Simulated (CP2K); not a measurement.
# C2F4 (SMILES FC(F)=C(F)F): HF/3-21G

What is the vertical ionisation energy of C2F4 at HF/3-21G? 

The calculation is run with CP2K 2026.2.

1 further run of the same task is left out (set aside as unsound or not needed).

**1. The structure to begin with**

C2F4: 6 atoms, total charge 0, spin state singlet. As SMILES, `FC(F)=C(F)F`. The shape is that of a PBE0-D4/def2-TZVP optimisation.

Bond lengths: F1–C2 1.310 Å, C2–F3 1.310 Å, C2–C4 1.320 Å, C4–F5 1.310 Å, C4–F6 1.310 Å. Angles: F1–C2–F3 113.3°, F1–C2–C4 123.4°, F3–C2–C4 123.4°, C2–C4–F5 123.4°, C2–C4–F6 123.4°, F5–C4–F6 113.3°.

**2. The energy at HF/3-21G**

Input file molecule.xyz:

```xyz
6

F      1.169200    -1.134500    -0.708000
C      0.202500    -0.640200     0.025700
F     -0.337500    -1.520600     0.832300
C     -0.188400     0.618800    -0.041100
F      0.351500     1.499300    -0.847600
F     -1.155200     1.113100     0.692600
```

Input file qs.inp:

```
&FORCE_EVAL
  METHOD Quickstep
  &DFT
    BASIS_SET_FILE_NAME ./3_21g.basis
    POTENTIAL_FILE_NAME POTENTIAL
    CHARGE 0
    MULTIPLICITY 1
    &QS
      METHOD GAPW
      EPS_DEFAULT 1.0E-10
    &END QS
    &MGRID
      CUTOFF 280
      REL_CUTOFF 50
      NGRIDS 4
    &END MGRID
    # cluster boundary conditions
    &POISSON
      PERIODIC NONE
      POISSON_SOLVER MULTIPOLE
    &END POISSON
    &SCF
      SCF_GUESS ATOMIC
      EPS_SCF 1.0E-07
      MAX_SCF 100
      ADDED_MOS 3
      &DIAGONALIZATION
        ALGORITHM STANDARD
      &END DIAGONALIZATION
      &MIXING
        METHOD DIRECT_P_MIXING
        ALPHA 0.4
      &END MIXING
    &END SCF
    &XC
      &XC_FUNCTIONAL NONE
      &END XC_FUNCTIONAL
      &HF
        FRACTION 1
        &SCREENING
          EPS_SCHWARZ 1.0E-10
          SCREEN_ON_INITIAL_P F
        &END SCREENING
        &INTERACTION_POTENTIAL
          POTENTIAL_TYPE COULOMB
        &END INTERACTION_POTENTIAL
        &MEMORY
          MAX_MEMORY 1050
        &END MEMORY
      &END HF
    &END XC
    # extra output
    &PRINT
      &MOMENTS
        PERIODIC F
        REFERENCE COM
        MAX_MOMENT 1
      &END MOMENTS
      &MO ON
        ENERGIES T
        OCCUPATION_NUMBERS T
        NDIGITS 6
        &EACH
          QS_SCF 0
        &END EACH
        ADD_LAST NUMERIC
      &END MO
      &LOWDIN ON
      &END LOWDIN
      &HIRSHFELD OFF
      &END HIRSHFELD
      &MO_MOLDEN ON
        NDIGITS 8
      &END MO_MOLDEN
    &END PRINT
  &END DFT
  # structure
  &SUBSYS
    # box in angstrom
    &CELL
      ABC [angstrom] 9.3 10 8.7
      PERIODIC NONE
    &END CELL
    &TOPOLOGY
      COORD_FILE_NAME molecule.xyz
      COORD_FILE_FORMAT XYZ
      &CENTER_COORDINATES
      &END CENTER_COORDINATES
    &END TOPOLOGY
    &KIND F
      BASIS_SET 3-21G
      POTENTIAL ALL
      LEBEDEV_GRID 194
      RADIAL_GRID 100
    &END KIND
    &KIND C
      BASIS_SET 3-21G
      POTENTIAL ALL
      LEBEDEV_GRID 194
      RADIAL_GRID 100
    &END KIND
  &END SUBSYS
&END FORCE_EVAL

&GLOBAL
  PROJECT_NAME qs
  RUN_TYPE ENERGY
  PRINT_LEVEL MEDIUM
&END GLOBAL
```

The run is started by

```
$ OMP_NUM_THREADS=1 cp2k.psmp -i qs.inp > qs.out 2>&1
```

The log of the run:

```text
CP2K| version string:                                       CP2K version 2026.2
[...]
 GLOBAL| Method name                                                        CP2K
[...]
 GLOBAL| Run type                                                         ENERGY
[...]
 DFT| Spin restricted Kohn-Sham (RKS) calculation                            RKS
 DFT| Multiplicity                                                             1
[...]
 DFT| Charge                                                                   0
[...]
 QS| Method:                                                                GAPW
[...]
 QS| Density cutoff [a.u.]:                                                140.0
[...]
 QS| Relative density cutoff [a.u.]:                                        25.0
[...]
                             - Atoms:                                          6
[...]
                             - Spherical basis functions:                     54
[...]
 Number of electrons:                                                         48
[...]
     1 P_Mix/Diag. 0.40E+00    0.5     0.74977127      -472.2552724202 -4.72E+02
[...]
    15 DIIS/Diag.  0.34E-07    0.2     0.00000002      -470.8543760488  0.00E+00
  *** SCF run converged in    15 steps ***
[...]
  Overlap energy of the core charge distribution:               0.00000632377293
  Self energy of the core charge distribution:               -476.47905197729517
  Core Hamiltonian energy:                                    -31.60862706300870
  Hartree energy:                                              73.11691144593135
  Exchange-correlation energy:                                  0.00000000000000
  Hartree-Fock Exchange energy:                               -50.56208891281342
[...]
                     Mulliken Population Analysis
 #  Atom  Element  Kind  Atomic population                           Net charge
       1     F        1          9.363836                             -0.363836
       2     C        2          5.272229                              0.727771
       3     F        1          9.363918                             -0.363918
       4     C        2          5.272260                              0.727740
       5     F        1          9.363918                             -0.363918
       6     F        1          9.363839                             -0.363839
 # Total charge                             48.000000                 -0.000000
[...]
  Dipole moment [Debye]
    X=  0.4346056E-03 Y= -0.2318045E-03 Z= -0.2853394E-03  Total=      0.0005692
 ENERGY| Total FORCE_EVAL ( QS ) energy [hartree]           -470.854376048822189
[...]
```

It took 4.5 s on 1 thread of Arm Neoverse V1, shared host; peak memory 0.44 GiB.

**3. The doublet cation**

Input file molecule.inp:

```
&FORCE_EVAL
  METHOD QS
  &DFT
    BASIS_SET_FILE_NAME ./3_21g.basis
    POTENTIAL_FILE_NAME POTENTIAL
    CHARGE 1
    MULTIPLICITY 2
    UNRESTRICTED_KOHN_SHAM T
    &QS
      METHOD GAPW
      EPS_DEFAULT 1.0E-10
    &END QS
    &MGRID
      CUTOFF 280
      REL_CUTOFF 50
      NGRIDS 4
    &END MGRID
    &POISSON
      PERIODIC NONE
      POISSON_SOLVER MULTIPOLE
    &END POISSON
    &SCF
      SCF_GUESS ATOMIC
      EPS_SCF 1.0E-06
      MAX_SCF 40
      &OT ON
        MINIMIZER DIIS
        PRECONDITIONER FULL_ALL
      &END OT
      &OUTER_SCF
        EPS_SCF 1.0E-06
        MAX_SCF 10
      &END OUTER_SCF
    &END SCF
    &XC
      &XC_FUNCTIONAL NONE
      &END XC_FUNCTIONAL
      &HF
        FRACTION 1
        &SCREENING
          EPS_SCHWARZ 1.0E-10
          SCREEN_ON_INITIAL_P F
        &END SCREENING
        &INTERACTION_POTENTIAL
          POTENTIAL_TYPE COULOMB
        &END INTERACTION_POTENTIAL
        &MEMORY
          MAX_MEMORY 1050
        &END MEMORY
      &END HF
    &END XC
    &PRINT
      &MOMENTS
        PERIODIC F
        REFERENCE COM
        MAX_MOMENT 1
      &END MOMENTS
      &MO_CUBES
        NLUMO 3
        NHOMO -1
        WRITE_CUBE F
      &END MO_CUBES
      &LOWDIN ON
      &END LOWDIN
      &HIRSHFELD OFF
      &END HIRSHFELD
    &END PRINT
  &END DFT
  &SUBSYS
    &CELL
      ABC [angstrom] 9.3 10 8.7
      PERIODIC NONE
    &END CELL
    &COORD
      F      1.169200    -1.134500    -0.708000
      C      0.202500    -0.640200     0.025700
      F     -0.337500    -1.520600     0.832300
      C     -0.188400     0.618800    -0.041100
      F      0.351500     1.499300    -0.847600
      F     -1.155200     1.113100     0.692600
    &END COORD
    &TOPOLOGY
      &CENTER_COORDINATES
      &END CENTER_COORDINATES
    &END TOPOLOGY
    &KIND F
      BASIS_SET 3-21G
      POTENTIAL ALL
      LEBEDEV_GRID 194
      RADIAL_GRID 100
    &END KIND
    &KIND C
      BASIS_SET 3-21G
      POTENTIAL ALL
      LEBEDEV_GRID 194
      RADIAL_GRID 100
    &END KIND
  &END SUBSYS
&END FORCE_EVAL
&GLOBAL
  PROJECT molecule
  RUN_TYPE ENERGY
  PRINT_LEVEL MEDIUM
&END GLOBAL
```

The run is started by

```
$ OMP_NUM_THREADS=1 cp2k.psmp -i molecule.inp -o molecule.out
```

The log of the run:

```text
CP2K| version string:                                       CP2K version 2026.2
[...]
 GLOBAL| Method name                                                        CP2K
[...]
 GLOBAL| Run type                                                         ENERGY
[...]
 DFT| Spin unrestricted (spin-polarized) Kohn-Sham calculation               UKS
 DFT| Multiplicity                                                             2
[...]
 DFT| Charge                                                                   1
[...]
 QS| Method:                                                                GAPW
[...]
 QS| Density cutoff [a.u.]:                                                140.0
[...]
 QS| Relative density cutoff [a.u.]:                                        25.0
[...]
                             - Atoms:                                          6
[...]
                             - Spherical basis functions:                     54
[...]
 Number of electrons:                                                         24
[...]
     1 OT DIIS     0.15E+00    0.6     0.25219722      -446.5149525041 -4.47E+02
[...]
     9 OT DIIS     0.15E+00    0.4     0.00000078      -470.4810759155 -4.32E-09
  *** SCF run converged in     9 steps ***
[...]
  Overlap energy of the core charge distribution:               0.00000632377293
  Self energy of the core charge distribution:               -476.47905197729517
  Core Hamiltonian energy:                                    -32.69606443850636
  Hartree energy:                                              74.01129805456672
  Exchange-correlation energy:                                  0.00000000000000
  Hartree-Fock Exchange energy:                               -50.04268776670716
[...]
                     Mulliken Population Analysis
 #  Atom  Element  Kind  Atomic population (alpha,beta) Net charge  Spin moment
       1     F        1         4.641073     4.591578    -0.232650     0.049495
       2     C        2         2.717868     2.316734     0.965398     0.401135
       3     F        1         4.641066     4.591668    -0.232734     0.049398
       4     C        2         2.717850     2.316790     0.965360     0.401060
       5     F        1         4.641097     4.591630    -0.232728     0.049467
       6     F        1         4.641046     4.591600    -0.232646     0.049446
 # Total charge and spin       24.000000    23.000000     1.000000     1.000000
[...]
  Dipole moment [Debye]
    X=  0.4886228E-03 Y= -0.1533989E-03 Z= -0.3197275E-03  Total=      0.0006037
[...]
 HOMO - LUMO gap [eV] :   16.336165
 ENERGY| Total FORCE_EVAL ( QS ) energy [hartree]           -470.481075915547819
[...]
```

Run time: 21 s. Hardware: 1 thread of Arm Neoverse V1, shared host; peak memory 0.47 GiB.

**4. Summary of results**

Level: HF/3-21G.

| quantity | value |
| --- | --- |
| singlet C2F4: total energy | -470.85438 Eh |
| singlet C2F4: dipole moment | 0.00 D |
| singlet C2F4: HOMO energy | -10.90 eV |
| singlet C2F4: LUMO energy | 4.82 eV |
| singlet C2F4: HOMO–LUMO gap | 15.72 eV |
| doublet cation: total energy | -470.48108 Eh |
| doublet cation: HOMO energy (highest over α and β) | -20.59 eV |
| doublet cation: LUMO energy (lowest over α and β) | -9.40 eV |
| doublet cation: ⟨S²⟩ | 0.754 |
| vertical ionisation energy (to the doublet cation) | 10.158 eV |

In words: Removing an electron at fixed nuclei costs 10.16 eV (234 kcal/mol). The negative HOMO energy of the first species, 10.90 eV, lies 0.74 eV above that difference.
